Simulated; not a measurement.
The input, for the program:

```yaml
crystal:
  periodic: [false, false, false]
  atoms:
    - {symbol: Al, position_ang: [0.050000, 0.300000, -0.216000]}
    - {symbol: N, position_ang: [0.000000, 0.000000, -0.216000]}
    - {symbol: N, position_ang: [0.000000, 0.000000, -1.353200]}
basis:
  gaussian: {orbitals: STO-3G}
magnetization: {spin_polarized: false, initial_magnetization: 1}
correlation: {active_space: {window: {electrons: 1, orbitals: 4}, fixed_orbitals: true, states: [{multiplicity: 2, weights: [1, 1, 1]}], root: 1}}
output: {forces: true}
```

```sh
$ dft run in.yaml --threads 1 --pin off --events-out ev --progress --plain --max-ram 2393MiB
```

(1) What does the program do with this input?

Results:

(1) Converged. The input was made wrong on purpose (atoms on top of each other), so the run isn't a sound calculation of what was asked.
```
354 factors; integrals over basis functions are off by at most 3.0e-8 eV
mean field evaluation 1: about -8290.6843 eV, gradient 7.0e1 eV
mean field evaluation 2: about -8290.9902 eV, gradient 7.0e1 eV
mean field evaluation 4: about -8300.5873 eV, gradient 7.5e0 eV
mean field evaluation 8: about -8300.9100 eV, gradient 2.8e-2 eV
mean field evaluation 16: about -8298.4300 eV, gradient 2.5e-1 eV
mean field evaluation 32: about -8298.4289 eV, gradient 2.2e-5 eV
mean field -8300.90797856 eV, -305.0527416545 hartree, gradient 3.3e-6 eV, S^2 0.750000; 3 other end points of the search recorded, 0 dependent functions left out
reference -8300.90797856 eV, -305.0527416545 hartree; 14, 13 occupied and 5, 6 virtual orbitals, 354 factors
state -8300.90797856 eV, -305.0527416545 hartree
state -8292.59902065 eV, -304.7473930833 hartree
state -8290.21795096 eV, -304.6598903864 hartree
the calculation of the forces begins
Total energy: -8292.59902065 eV, -304.7473930833 hartree
Atom 0 at     0.050000     0.300000    -0.216000 Å, force  1370.252872  8221.517235    87.659256 eV/Å
Atom 1 at     0.000000     0.000000    -0.216000 Å, force -1366.398702 -8198.392212   -17.415112 eV/Å
Atom 2 at     0.000000     0.000000    -1.353200 Å, force    -3.854170   -23.125022   -70.244144 eV/Å
Dipole moment:    -0.071748    -0.430489    -0.157043 e Å
```

The run behind this (3 atoms in its input) needed 0.57 s of wall time on one thread of Arm Neoverse N1. The host was shared, and the program was a development build.
